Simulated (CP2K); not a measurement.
**BHO2 (SMILES O=BO) at B3LYP/def2-TZVPP**

Aim: the energy change on altering one bond length of BHO2 at B3LYP/def2-TZVPP, from 2 runs. 

Program for the calculation: CP2K 2026.2.

1 further run of the same task is left out (set aside as unsound or not needed).

## Step 1: Starting point

BHO2: 4 atoms, total charge 0, spin state singlet. As SMILES, `O=BO`. Geometry: relaxed at PBE0-D4/def2-TZVP.

Bond lengths: O1–B2 1.210 Å, B2–O3 1.322 Å, O3–H4 0.960 Å. Angles: O1–B2–O3 177.5°, B2–O3–H4 117.0°.

## Step 2: The energy at B3LYP/def2-TZVPP

The input, calc.inp:

```
&FORCE_EVAL
   METHOD QS
   &DFT
      BASIS_SET_FILE_NAME ./def2_tzvpp.basis
      POTENTIAL_FILE_NAME POTENTIAL
      ! Quickstep
      &QS
         METHOD GAPW
         EPS_DEFAULT 1.0E-10
      &END QS
      &MGRID
         CUTOFF 280
         REL_CUTOFF 50
         NGRIDS 4
      &END MGRID
      ! no periodic images
      &POISSON
         PERIODIC NONE
         POISSON_SOLVER MULTIPOLE
      &END POISSON
      ! self-consistent field
      &SCF
         SCF_GUESS ATOMIC
         EPS_SCF 1.0E-07
         MAX_SCF 100
         ADDED_MOS 5
         &DIAGONALIZATION
            ALGORITHM STANDARD
         &END DIAGONALIZATION
         &MIXING
            METHOD DIRECT_P_MIXING
            ALPHA 0.4
         &END MIXING
      &END SCF
      &XC
         &XC_FUNCTIONAL
            &HYB_GGA_XC_B3LYP
            &END HYB_GGA_XC_B3LYP
         &END XC_FUNCTIONAL
         &HF
            FRACTION 0.2
            &SCREENING
               EPS_SCHWARZ 1.0E-10
            &END SCREENING
            &MEMORY
               MAX_MEMORY 1050
            &END MEMORY
         &END HF
      &END XC
      &PRINT
         &MOMENTS
            PERIODIC F
            REFERENCE COM
            MAX_MOMENT 1
         &END MOMENTS
         &MO ON
            ENERGIES T
            OCCUPATION_NUMBERS T
            NDIGITS 6
            &EACH
               QS_SCF 0
            &END EACH
            ADD_LAST NUMERIC
         &END MO
         &LOWDIN ON
         &END LOWDIN
         &HIRSHFELD OFF
         &END HIRSHFELD
      &END PRINT
   &END DFT
   &SUBSYS
      ! box in angstrom
      &CELL
         ABC 9.7 7.9 8.2
         PERIODIC NONE
      &END CELL
      &COORD
         O     -1.555100     0.523500     0.428500
         B     -0.423900     0.132000     0.248600
         O      0.816700    -0.302000     0.108600
         H      1.162300    -0.353500    -0.785700
      &END COORD
      &TOPOLOGY
         &CENTER_COORDINATES
         &END CENTER_COORDINATES
      &END TOPOLOGY
      &KIND O
         BASIS_SET def2-TZVPP
         POTENTIAL ALL
         LEBEDEV_GRID 194
         RADIAL_GRID 100
      &END KIND
      &KIND B
         BASIS_SET def2-TZVPP
         POTENTIAL ALL
         LEBEDEV_GRID 194
         RADIAL_GRID 100
      &END KIND
      &KIND H
         BASIS_SET def2-TZVPP
         POTENTIAL ALL
         LEBEDEV_GRID 194
         RADIAL_GRID 100
      &END KIND
   &END SUBSYS
&END FORCE_EVAL

&GLOBAL
   PROJECT_NAME calc
   RUN_TYPE ENERGY
   PRINT_LEVEL MEDIUM
&END GLOBAL
```

Started as:

```bash
$ OMP_NUM_THREADS=1 cp2k.psmp -i calc.inp > calc.out 2>&1
```

What it wrote:

```text
CP2K| version string:                                       CP2K version 2026.2
[...]
 GLOBAL| Method name                                                        CP2K
[...]
 GLOBAL| Run type                                                         ENERGY
[...]
 DFT| Spin restricted Kohn-Sham (RKS) calculation                            RKS
 DFT| Multiplicity                                                             1
[...]
 DFT| Charge                                                                   0
[...]
 FUNCTIONAL| HYB_GGA_XC_B3LYP:
[...]
 QS| Method:                                                                GAPW
[...]
 QS| Density cutoff [a.u.]:                                                140.0
[...]
 QS| Relative density cutoff [a.u.]:                                        25.0
[...]
                             - Atoms:                                          4
[...]
                             - Spherical basis functions:                    107
[...]
 Number of electrons:                                                         22
[...]
     1 P_Mix/Diag. 0.40E+00    5.0     0.50407003      -176.3591940082 -1.76E+02
[...]
    14 DIIS/Diag.  0.59E-06    1.1     0.00000009      -176.0693674770 -5.68E-14
  *** SCF run converged in    14 steps ***
[...]
  Overlap energy of the core charge distribution:               0.00009115686520
  Self energy of the core charge distribution:               -163.48305222341338
  Core Hamiltonian energy:                                    -18.60416826404764
  Hartree energy:                                              44.13673248735648
  Exchange-correlation energy:                                 -6.42252650649565
  Hartree-Fock Exchange energy:                                -4.14985741122585
[...]
                     Mulliken Population Analysis
 #  Atom  Element  Kind  Atomic population                           Net charge
       1     O        1          8.234098                             -0.234098
       2     B        2          4.739219                              0.260781
       3     O        1          8.257062                             -0.257062
       4     H        3          0.769621                              0.230379
 # Total charge                             22.000000                 -0.000000
[...]
  Dipole moment [Debye]
    X=  0.3144898E+01 Y= -0.9745324E+00 Z= -0.2010564E+01  Total=      3.8577795
 ENERGY| Total FORCE_EVAL ( QS ) energy [hartree]           -176.069367476966931
[...]
```

Run time: 20 s. Hardware: 1 thread of Arm Neoverse V2, shared host; peak memory 0.52 GiB.

## Step 3: The distorted shape, same level

The input, qs.inp:

```
&GLOBAL
 PROJECT qs
 RUN_TYPE ENERGY
 PRINT_LEVEL MEDIUM
&END
&FORCE_EVAL
 METHOD Quickstep
 &DFT
  BASIS_SET_FILE_NAME ./def2_tzvpp.basis
  POTENTIAL_FILE_NAME POTENTIAL
  CHARGE 0
  MULTIPLICITY 1
  &QS
   METHOD GAPW
   EPS_DEFAULT 1.0E-10
  &END
  &MGRID
   CUTOFF 280
   REL_CUTOFF 50
   NGRIDS 4
  &END
  &POISSON
   PERIODIC NONE
   POISSON_SOLVER MULTIPOLE
  &END
  &SCF
   SCF_GUESS ATOMIC
   EPS_SCF 1.0E-07
   MAX_SCF 80
   ADDED_MOS 3
   &DIAGONALIZATION
    ALGORITHM STANDARD
   &END
   &MIXING
    METHOD DIRECT_P_MIXING
    ALPHA 0.4
   &END
  &END
  &XC
   &XC_FUNCTIONAL
    &HYB_GGA_XC_B3LYP
    &END
   &END
   &HF
    FRACTION 0.2
    &SCREENING
     EPS_SCHWARZ 1.0E-10
     SCREEN_ON_INITIAL_P F
    &END
    &INTERACTION_POTENTIAL
     POTENTIAL_TYPE COULOMB
    &END
    &MEMORY
     MAX_MEMORY 1050
    &END
   &END
  &END
  &PRINT
   &MOMENTS
    PERIODIC F
    REFERENCE COM
    MAX_MOMENT 1
   &END
   &MO ON
    ENERGIES T
    OCCUPATION_NUMBERS T
    NDIGITS 6
    &EACH
     QS_SCF 0
    &END
    ADD_LAST NUMERIC
   &END
   &LOWDIN ON
   &END
   &HIRSHFELD OFF
   &END
  &END
 &END
 &SUBSYS
  &CELL
   ABC [angstrom] 10 7.9 8.9
   PERIODIC NONE
  &END
  &COORD
   O     -1.831563     0.564697     1.143896
   B     -0.700363     0.173197     0.963996
   O      0.540237    -0.260803     0.823996
   H      1.162300    -0.353500    -0.785700
  &END
  &TOPOLOGY
   &CENTER_COORDINATES
   &END
  &END
  &KIND O
   BASIS_SET def2-TZVPP
   POTENTIAL ALL
   LEBEDEV_GRID 194
   RADIAL_GRID 100
  &END
  &KIND B
   BASIS_SET def2-TZVPP
   POTENTIAL ALL
   LEBEDEV_GRID 194
   RADIAL_GRID 100
  &END
  &KIND H
   BASIS_SET def2-TZVPP
   POTENTIAL ALL
   LEBEDEV_GRID 194
   RADIAL_GRID 100
  &END
 &END
&END
```

Started as:

```bash
$ OMP_NUM_THREADS=1 cp2k.psmp -i qs.inp -o qs.out
```

What it wrote:

```text
CP2K| version string:                                       CP2K version 2026.2
[...]
 GLOBAL| Method name                                                        CP2K
[...]
 GLOBAL| Run type                                                         ENERGY
[...]
 DFT| Spin restricted Kohn-Sham (RKS) calculation                            RKS
 DFT| Multiplicity                                                             1
[...]
 DFT| Charge                                                                   0
[...]
 FUNCTIONAL| HYB_GGA_XC_B3LYP:
[...]
 QS| Method:                                                                GAPW
[...]
 QS| Density cutoff [a.u.]:                                                140.0
[...]
 QS| Relative density cutoff [a.u.]:                                        25.0
[...]
                             - Atoms:                                          4
[...]
                             - Spherical basis functions:                    107
[...]
 Number of electrons:                                                         22
[...]
     1 P_Mix/Diag. 0.40E+00    5.0     0.50216356      -176.1014834571 -1.76E+02
[...]
    18 DIIS/Diag.  0.17E-06    1.1     0.00000006      -175.9280926335 -3.13E-13
  *** SCF run converged in    18 steps ***
[...]
  Overlap energy of the core charge distribution:               0.00009110411414
  Self energy of the core charge distribution:               -163.48305222341338
  Core Hamiltonian energy:                                    -19.05626093233111
  Hartree energy:                                              44.70754448585379
  Exchange-correlation energy:                                 -6.31910554781434
  Hartree-Fock Exchange energy:                                -4.10262633821778
[...]
                     Mulliken Population Analysis
 #  Atom  Element  Kind  Atomic population                           Net charge
       1     O        1          8.227583                             -0.227583
       2     B        2          4.712192                              0.287808
       3     O        1          8.377236                             -0.377236
       4     H        3          0.682989                              0.317011
 # Total charge                             22.000000                 -0.000000
[...]
  Dipole moment [Debye]
    X=  0.3282475E+01 Y= -0.9544300E+00 Z= -0.2860455E+01  Total=      4.4573293
 ENERGY| Total FORCE_EVAL ( QS ) energy [hartree]           -175.928092633534618
[...]
```

It took 25 s on 1 thread of Arm Neoverse V2, shared host; peak memory 0.54 GiB.

## Step 4: Outcome

Level: B3LYP/def2-TZVPP.

```
                                                         quantity          value
                                        first shape: total energy  -176.06937 Eh
                                       first shape: dipole moment         3.86 D
                                         first shape: HOMO energy       -9.10 eV
                                         first shape: LUMO energy       -0.85 eV
                                       first shape: HOMO–LUMO gap        8.25 eV
                                    distorted shape: total energy  -175.92809 Eh
                                   distorted shape: dipole moment         4.46 D
                                     distorted shape: HOMO energy       -8.89 eV
                                     distorted shape: LUMO energy       -5.66 eV
                                   distorted shape: HOMO–LUMO gap        3.23 eV
energy change with the O3–H4 bond stretched from 0.960 to 1.728 Å       3.844 eV
```

What this shows: With the O3–H4 bond stretched from 0.960 to 1.728 Å the energy rises by 3.84 eV (89 kcal/mol). The first shape isn't relaxed at this level, so the change isn't measured from a minimum.
